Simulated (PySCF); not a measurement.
Numbering as in the mapped SMILES `[CH3:1][CH:2]([CH3:3])[CH:4]=[O:5]`. Hydrogens are named by the atom that carries them.

GIAO PBE0/pcSseg-1 shifts (PySCF 2.14, gas phase, non-relativistic, equivalent atoms averaged), each against references optimised in the same way as the molecule (TMS, H2O).

On the GFN2-xTB geometry: C4 209.8, C2 44.9, C1/C3 18.1, O5 688.4, H(C4) 9.61, H(C2) 2.11, H(C1)/H(C3) 1.09 ppm.

**Question.** What changes on the PBE0-D3(BJ)/def2-SVP geometry?

**Answer.** 
```csv
atoms,δ (ppm),change
C4,207.3,-2.5
C2,44.7,-0.2
C1/C3,16.1,-2.0
O5,686.5,-1.9
H(C4),9.73,+0.12
H(C2),1.93,-0.18
H(C1)/H(C3),1.06,-0.03
```

Bonds between heavy atoms that differ most (equivalent bonds averaged): C1–C2 1.530 → 1.523 Å, C2–C4 1.505 → 1.510 Å, C4–O5 1.198 → 1.201 Å. Mean change of bonds to hydrogen: C–H +0.013 Å. The two structures also differ in conformation, which adds to the changes.

Of two timed runs behind this (PBE0/pcSseg-1 NMR shielding; inputs of 13 atoms), the shorter took 8.4 s of wall time and the longer 13 s, on one thread (processor not recorded).
